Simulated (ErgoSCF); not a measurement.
# CH5O+ (SMILES C[OH2+]) at UHF/6-31++G

Aim: the energy change on altering one bond length of CH5O+ at UHF/6-31++G, from 2 runs. 

The results are computed with ErgoSCF 3.8.

6 further runs of the same task are left out: 1 that didn't finish, 5 set aside as unsound or not needed. Runs told in other sessions of the task aren't counted.

## 1. The molecule

The species is CH5O+ (7 atoms), meant as a singlet with charge +1. As SMILES, `C[OH2+]`. The shape is that of a PBE0-D4/def2-TZVP optimisation.

Bond lengths: C1–O2 1.498 Å, C1–H3 1.086 Å, C1–H4 1.086 Å, C1–H5 1.087 Å, O2–H6 0.974 Å, O2–H7 0.974 Å. Angles: C1–O2–H6 114.4°, C1–O2–H7 114.4°, O2–C1–H3 104.9°, O2–C1–H4 104.9°, O2–C1–H5 108.6°, H6–O2–H7 110.3°, H3–C1–H4 111.4°, H3–C1–H5 113.1°, H4–C1–H5 113.1°.

## 2. A single-point energy at UHF/6-31++G

The input, input.ego:

```
set_nthreads(1)
molecule_inline
C  -0.58619304 -0.83828251 -0.62946777
O  0.58449229 0.96130368 1.21547184
H  -0.02532233 -2.70174144 0.02192082
H  -2.60914486 -0.55293386 -0.43463701
H  0.11319459 -0.39703146 -2.50993424
H  0.11130487 2.72196151 0.96413827
H  2.41166848 0.80672408 1.37250808
EOF
tmpdir = "."
scf.starting_guess_disturbance = 0.05
charge = 1
basis = "6-31++G"
scf.output_mulliken_pop = 1
scf.force_unrestricted = 1
scf.max_number_of_iterations = 100
scf.use_diagonalization = 1
run "HF"
```

Run with:

```sh
ergo input.ego
```

Output:

```text
[...]
INSC SCF_general constructor, number of basis functions: 41
[...]
INSC Energy   1 =        -50.69117881941
[...]
INDE E_LUMO =         -0.14305128994
[...]
INSC Energy  19 =       -115.30039948169  ( diff     -0.000000000002586 )
[...]
RESC CONVERGED after  19 iterations.
RESC FINAL ENERGY:       -115.30039948169
RESC FINAL <S2> =          0.00000000000
[...]
INSC SCF: dipole_moment_x [atomic units] =       0.58848053
INSC SCF: dipole_moment_y [atomic units] =       0.72390838
INSC SCF: dipole_moment_z [atomic units] =       0.08025218
[...]
```

Run time: 7.8 s. Hardware: 1 thread of Arm Neoverse N1, shared host.

## 3. The distorted shape at the same level

The input, input.ego:

```
set_nthreads(1)
molecule_inline
C     -0.99591968    -1.46811878    -1.27517774
O      0.58449229     0.96130368     1.21547184
H     -0.43504897    -3.33157771    -0.62378915
H     -3.01887150    -1.18277013    -1.08034698
H     -0.29653204    -1.02686773    -3.15564421
H      0.11130487     2.72196151     0.96413827
H      2.41166848     0.80672408     1.37250808
EOF
scf.use_diagonalization = 1
scf.starting_guess_disturbance = 0.05
basis = "6-31++G"
spin_polarization = 0
scf.max_number_of_iterations = 100
charge = 1
tmpdir = "."
scf.output_mulliken_pop = 1
scf.force_unrestricted = 1
run "HF"
```

Run with:

```sh
ergo input.ego
```

Output:

```text
[...]
INSC SCF_general constructor, number of basis functions: 41
[...]
INSC Energy   1 =        -50.71344367249
[...]
INDE E_LUMO =         -0.17687487462
[...]
INSC Energy  20 =       -115.26370039362  ( diff     -0.000000000014523 )
[...]
RESC CONVERGED after  20 iterations.
RESC FINAL ENERGY:       -115.26370039362
RESC FINAL <S2> =          0.00000000000
[...]
INSC SCF: dipole_moment_x [atomic units] =      -0.00904014
INSC SCF: dipole_moment_y [atomic units] =      -0.18821747
INSC SCF: dipole_moment_z [atomic units] =      -0.83151132
[...]
```

Run time: 7.8 s. Hardware: 1 thread of Arm Neoverse N1, shared host.

## 4. Summary of results

Level: UHF/6-31++G.

```
                                                         quantity          value
                                        first shape: total energy  -115.30040 Eh
                                    distorted shape: total energy  -115.26370 Eh
energy change with the C1–O2 bond stretched from 1.498 to 2.022 Å       0.999 eV
```

What this shows: With the C1–O2 bond stretched from 1.498 to 2.022 Å the energy rises by 1.00 eV (96.4 kJ/mol). The first shape isn't relaxed at this level, so the change isn't measured from a minimum. Mulliken charges (first shape) run from -0.68 on O2 to +0.58 on H6; in a basis this large or diffuse they mean little. Mulliken charges (distorted shape) run from -0.81 on O2 to +0.54 on H6; in a basis this large or diffuse they mean little.
